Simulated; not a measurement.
The input (input.yaml):

```yaml
crystal:
  periodic: [false, false, false]
  atoms:
    - { symbol: B, position_ang: [-0.037137, -0.728303, -0.00303] }
    - { symbol: O, position_ang: [0.030922, -0.427949, 1.307501] }
    - { symbol: H, position_ang: [-0.833515, -0.198437, 1.686826] }
    - { symbol: H, position_ang: [0.953642, -1.028667, -0.588854] }
    - { symbol: Cl, position_ang: [-1.586766, -0.686151, -0.873025] }
    - { symbol: H, position_ang: [-0.329599, 3.003932, 1.288955] }
    - { symbol: H, position_ang: [-0.025446, 2.326875, 1.302229] }
basis:
  gaussian: { orbitals: "6-31G*" }
hamiltonian:
  xc: r2scan
  dispersion: d4
neb:
  order_check: false
  images: 7
  f_tol: 0.03
  max_iterations: 60
  final_atoms:
    - { symbol: B, position_ang: [0.05181765, 0.39468115, -0.04555696] }
    - { symbol: O, position_ang: [-0.11939149, 0.36286033, 1.62381171] }
    - { symbol: H, position_ang: [-0.47950644, -0.51776221, 1.84382587] }
    - { symbol: H, position_ang: [0.85060938, -0.47671069, -0.24078662] }
    - { symbol: Cl, position_ang: [-1.65102055, -0.02918649, -0.64471503] }
    - { symbol: H, position_ang: [0.35451094, 1.53533263, -0.25302464] }
    - { symbol: H, position_ang: [-0.83491849, 0.99208529, 1.83704769] }
  initial_path:
    images:
      - { positions_ang: [[-0.037137, -0.728303, -0.00303], [0.030922, -0.427949, 1.307501], [-0.833515, -0.198437, 1.686826], [0.953642, -1.028667, -0.588854], [-1.586766, -0.686151, -0.873025], [-0.329599, 3.003932, 1.288955], [-0.025446, 2.326875, 1.302229]] }
      - { positions_ang: [[-0.0327061, -0.56750516, 0.00932688], [0.02304089, -0.28431615, 1.42837047], [-0.85437581, -0.16144589, 1.8068968], [0.96619312, -0.82292023, -0.578861], [-1.59976866, -0.54999192, -0.87148632], [-0.28336534, 2.596121, 1.04873949], [-0.04691711, 2.05135836, 1.27761568]] }
      - { positions_ang: [[-0.0282752, -0.40670733, 0.02168377], [0.01515978, -0.1406833, 1.54923993], [-0.87523661, -0.12445478, 1.92696761], [0.97874425, -0.61717347, -0.568868], [-1.61277131, -0.41383284, -0.86994764], [-0.23713168, 2.18830999, 0.80852398], [-0.06838822, 1.77584171, 1.25300235]] }
      - { positions_ang: [[-0.0238443, -0.24590949, 0.03404065], [0.00727867, 0.00294955, 1.6701094], [-0.89609742, -0.08746366, 2.04703841], [0.99129537, -0.4114267, -0.558875], [-1.62577397, -0.27767376, -0.86840896], [-0.19089802, 1.78049899, 0.56830847], [-0.08985932, 1.50032507, 1.22838903]] }
      - { positions_ang: [[-0.0194134, -0.08511165, 0.04639753], [-0.00060244, 0.14658241, 1.79097886], [-0.91695823, -0.05047255, 2.16710922], [1.0038465, -0.20567993, -0.548882], [-1.63877663, -0.14151468, -0.86687028], [-0.14466437, 1.37268798, 0.32809296], [-0.11133043, 1.22480842, 1.20377571]] }
      - { positions_ang: [[-0.00160564, 0.03483655, 0.02340891], [-0.0302997, 0.20065189, 1.74918707], [-0.80759528, -0.16729497, 2.08628838], [0.96553722, -0.27343762, -0.47185815], [-1.64183761, -0.11343263, -0.81133147], [-0.01987054, 1.41334914, 0.18281356], [-0.29222744, 1.16662764, 1.3620937]] }
      - { positions_ang: [[0.01620212, 0.15478475, 0.00042028], [-0.05999697, 0.25472137, 1.70739528], [-0.69823233, -0.28411738, 2.00546754], [0.92722794, -0.34119531, -0.39483431], [-1.64489859, -0.08535058, -0.75579265], [0.10492329, 1.4540103, 0.03753416], [-0.47312446, 1.10844685, 1.5204117]] }
      - { positions_ang: [[0.03400989, 0.27473295, -0.02256834], [-0.08969423, 0.30879085, 1.6656035], [-0.58886939, -0.4009398, 1.9246467], [0.88891866, -0.408953, -0.31781047], [-1.64795957, -0.05726854, -0.70025384], [0.22971711, 1.49467147, -0.10774524], [-0.65402147, 1.05026607, 1.67872969]] }
      - { positions_ang: [[0.05181765, 0.39468115, -0.04555696], [-0.11939149, 0.36286033, 1.62381171], [-0.47950644, -0.51776221, 1.84382587], [0.85060938, -0.47671069, -0.24078662], [-1.65102055, -0.02918649, -0.64471503], [0.35451094, 1.53533263, -0.25302464], [-0.83491849, 0.99208529, 1.83704769]] }
```

Command:

```bash
$ dft run input.yaml --threads 1 --pin off --max-ram 2048MiB --backend cpu --events-out ev --progress --plain --runs-dir out
```

Hardware: 1 thread of Arm Neoverse V1, on a shared host.

**Question.** Roughly how long does this run take, and how much memory?

**Answer.** 4.5 min, with a peak of 0.11 GiB, for 14 band iterations.
